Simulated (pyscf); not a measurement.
# Substitution at O: `[OH][Si]([OH])([OH])[OH]` + `[F][CH][F]` [doublet] → `[OH][Si]([OH])([OH])[O][CH]([F])[F]` + `[H]` [doublet]

Gas phase, doublet surface, charge 0. Bonds broken: O5–H9. Bonds formed: O5–C11. Optimised with ωB97X-D3(BJ)/def2-SVP in PySCF.

Transition state (Å):

```xyz
13

O      0.5100     1.5996    -0.1177
Si    -0.6394     0.4413    -0.3762
O     -0.0834    -0.8521    -1.2379
O     -1.8354     1.1636    -1.2443
O     -1.0589    -0.0355     1.2058
H      0.5597     2.2897    -0.7873
H      0.3038    -1.5729    -0.7309
H     -2.4550     0.5823    -1.6966
H     -1.8475    -0.9197     0.8196
F     -1.1646     2.1047     2.4376
C     -0.4164     1.0134     2.4520
F     -0.6378     0.3137     3.5507
H      0.6455     1.2206     2.2655
```

One imaginary mode, 1896i cm⁻¹; descent along it reached the two sides named.

```
bond    change  reactant side (Å)  saddle  product side
------  ------  -----------------  ------  ------------
O5–H9   breaks              0.964   1.246           3.3
O5–C11   forms                3.0   1.751         1.358
```

Electronic energies relative to the separated reactants (kJ/mol):

```csv
level,barrier,reaction energy,reverse barrier
ωB97X-D3(BJ)/def2-TZVP,218.5,+39.6,178.9
PBE/def2-TZVP,168.2,+50.0,118.2
r²SCAN/def2-TZVP,181.0,+51.4,129.5
B3LYP-D3(BJ)/def2-TZVP,196.1,+56.8,139.3
PBE0-D3(BJ)/def2-TZVP,195.9,+41.8,154.1
M06-2X/def2-TZVP,208.1,+34.7,173.4
ωB97M-D3(BJ)/def2-TZVP,210.7,+41.9,168.8
HF/def2-TZVP,320.0,+51.7,268.4
```

With ωB97M-D3(BJ)/def2-TZVP energies and thermal terms (ideal gas, 1 atm, RRHO with modes under 100 cm⁻¹ raised to 100, one conformer, R ln 2 for chiral ones without a mode under 150 cm⁻¹), in kJ/mol:

```
T (K)    ΔH‡    ΔG‡     ΔH      ΔG
-----  -----  -----  -----  ------
298    196.7  246.4  +30.6   +51.9
600    199.9  295.6  +34.9   +71.9
900    204.1  342.5  +39.9   +89.3
1200   208.3  388.0  +45.2  +104.9
```

This is the saddle that the search found; another between the same sides may lie lower. The angle at the attacked O is 151°.
